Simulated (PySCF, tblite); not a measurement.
Isomers of C4H9OP, one GFN2-xTB conformer each. Single-point energies are computed at PBE0/pcSseg-1 (PySCF, gas phase, no added dispersion term), electronic only.

Task: Rank them by PBE0/pcSseg-1 energy, lowest first (kJ/mol).
A. `[CH3:1][CH2:2][C@@H:3]1[CH2:4][P@H:5]1=[O:6]` with C1–C2–C3–C4 -74°
B. `[CH2:1]=[CH:2][P@H:3](=[O:4])[CH2:5][CH3:6]` with C1–C2–P3–O4 3°, C2–P3–C5–C6 -175°
C. `[CH2:1]=[CH:2][CH2:3][P@H:4]([CH3:5])=[O:6]` with C1–C2–C3–P4 112°, C2–C3–P4–C5 -56°
D. `[OH:1][CH2:2][PH:3][CH:4]1[CH2:5][CH2:6]1` with H–O1–C2–P3 -60°, O1–C2–P3–C4 -72°, C2–P3–C4–C5 102°
E. `[CH3:1][O:2][CH:3]1[CH2:4][PH:5][CH2:6]1` with C1–O2–C3–C4 175°, O2–C3–C4–P5 143°, C3–C4–P5–C6 -18°, C4–P5–C6–C3 17°, O2–C3–C6–P5 -140°
F. `[CH2:1]1[CH2:2][PH:3][CH2:4][CH2:5][O:6]1` with O6–C1–C2–P3 61°, C1–C2–P3–C4 -48°, C2–P3–C4–C5 47°, P3–C4–C5–O6 -61°
G. `[CH3:1]/[CH:2]=[P:3]\[CH2:4][O:5][CH3:6]` with C2–P3–C4–O5 61°, P3–C4–O5–C6 68°

Result: C (0.0), B (9.2), F (12.2), A (56.5), E (81.0), D (110.4), G (130.3).

As drawn, the lowest has a P=O bond and a C=C bond outside aromatic rings, which the highest lacks. Neighbours about 10 kJ/mol apart or less (C=CC[P@H](C)=O and C=C[P@H](=O)CC; C=C[P@H](=O)CC and C1CPCCO1) can change places with a better method, another conformer or zero-point energy. GFN2-xTB itself gives, in the same order: 0.0, 9.5, 58.6, 50.4, 114.4, 165.7, 185.6. Both levels put the same isomer lowest; measured from each level's own lowest isomer, the values differ by up to 55.3 kJ/mol (OCPC1CC1: 165.7 against 110.4).

Task: Which frontier levels, dipoles and rotational constants go with these structures?

Result: 
| SMILES | HOMO (eV, PBE0/pcSseg-1) | LUMO (eV) | dipole (D) | A, B, C (MHz) |
| --- | --- | --- | --- | --- |
| C=CC[P@H](C)=O | -7.36 | -0.26 | 4.01 | 5599, 1752, 1469 |
| C=C[P@H](=O)CC | -7.70 | -0.66 | 3.68 | 6121, 1794, 1528 |
| C1CPCCO1 | -6.69 | 1.05 | 0.66 | 4239, 2937, 1936 |
| CC[C@@H]1C[P@H]1=O | -7.07 | 0.95 | 4.15 | 8747, 1494, 1411 |
| COC1CPC1 | -6.88 | 0.53 | 1.89 | 7976, 1659, 1468 |
| OCPC1CC1 | -7.03 | 0.61 | 0.70 | 5205, 1817, 1499 |
| C/C=P\COC | -6.73 | -1.43 | 0.74 | 3982, 2065, 1649 |

Task: What happens when harmonic zero-point energies from GFN2-xTB frequencies are added?

Result: 
```tsv
SMILES	ZPE (kJ/mol)	electronic (kJ/mol)	with ZPE (kJ/mol)
C=CC[P@H](C)=O	311.6	0.0	0.0
C=C[P@H](=O)CC	314.5	9.2	12.1
C1CPCCO1	324.0	12.2	24.6
CC[C@@H]1C[P@H]1=O	319.9	56.5	64.9
COC1CPC1	319.0	81.0	88.4
OCPC1CC1	316.5	110.4	115.4
C/C=P\COC	319.6	130.3	138.3
```

The zero-point energies span 12.4 kJ/mol. The order is unchanged.

Task: As an exercise, what shares would exp(−E/RT) give at 2000 K from these electronic energies alone (no entropy, no degeneracies)?

Result: RT = 16.629 kJ/mol: C=CC[P@H](C)=O 47.6 %, C=C[P@H](=O)CC 27.4 %, C1CPCCO1 22.9 %, CC[C@@H]1C[P@H]1=O 1.6 %, COC1CPC1 0.4 %, OCPC1CC1 0.1 %, C/C=P\COC under 0.1 %.

Wall time of the runs with 15 atoms in the input, where recorded: PBE0/pcSseg-1 NMR shielding in PySCF (7 runs), 14 to 54 s each. They ran on one thread of various Arm Neoverse processors (where recorded). The times give a sense of scale. Some hosts were shared with other jobs.
